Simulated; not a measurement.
Input file:

```yaml
crystal:
  periodic: [false, false, false]
  atoms:
    - {symbol: Si, position_ang: [-0.015433, -0.009008, 0.195870]}
    - {symbol: B, position_ang: [-0.016266, -0.025151, -1.853839]}
    - {symbol: H, position_ang: [0.031698, 0.034159, 1.657969]}
basis:
  gaussian: {orbitals: 6-31G}
magnetization: {spin_polarized: true, initial_magnetization: 0}
hamiltonian: {xc: {name: PBE0}}
correlation: {method: ccsd_t, electrons: valence, diis_vectors: 1}
scf: {lower_state_search: full}
```

```sh
$ dft run in.yaml --threads 1 --pin off --events-out ev --progress --plain --max-ram 2393MiB
```

Log:

```
298 factors; integrals over basis functions are off by at most 1.8e-4 eV
mean field evaluation 1: about -8557.2937 eV, gradient 3.5e0 eV
mean field evaluation 2: about -8557.3249 eV, gradient 3.4e0 eV
mean field evaluation 4: about -8557.4219 eV, gradient 1.3e0 eV
mean field evaluation 8: about -8557.4406 eV, gradient 8.5e-3 eV
mean field evaluation 16: about -8557.4406 eV, gradient 6.9e-6 eV
mean field evaluation 32: about -8558.1298 eV, gradient 1.5e-3 eV
mean field evaluation 64: about -8557.6466 eV, gradient 1.5e-1 eV
mean field evaluation 96: about -8557.4389 eV, gradient 9.2e-7 eV
mean field evaluation 128: about -8558.1298 eV, gradient 5.5e-3 eV
mean field evaluation 160: about -8558.1273 eV, gradient 1.6e-1 eV
...
cycle  21  -3.42358267 eV  change    3.3e-5 eV  update   7.7e-5
cycle  22  -3.42362353 eV  change   -4.1e-5 eV  update   6.3e-5
cycle  23  -3.42359948 eV  change    2.4e-5 eV  update   5.0e-5
cycle  24  -3.42362523 eV  change   -2.6e-5 eV  update   3.9e-5
cycle  25  -3.42360968 eV  change    1.6e-5 eV  update   2.9e-5
cycle  26  -3.42362358 eV  change   -1.4e-5 eV  update   2.2e-5
cycle  27  -3.42361524 eV  change    8.3e-6 eV  update   1.7e-5
cycle  28  -3.42362238 eV  change   -7.1e-6 eV  update   1.3e-5
cycle  29  -3.42361813 eV  change    4.3e-6 eV  update   1.1e-5
cycle  30  -3.42362244 eV  change   -4.3e-6 eV  update   8.7e-6
perturbative correction -0.25450026 eV, -0.0093527122 hartree
WARN: the results are in doubt because among natural orbitals full CI differs from the method by +0.687 eV
Total energy: -8545.75733060 eV, -314.0507893772 hartree
In doubt: among natural orbitals full CI differs from the method by +0.687 eV
```

Ran on 1 thread of Arm Neoverse V2, shared host: 9.5 s wall, 0.18 GiB peak host memory.
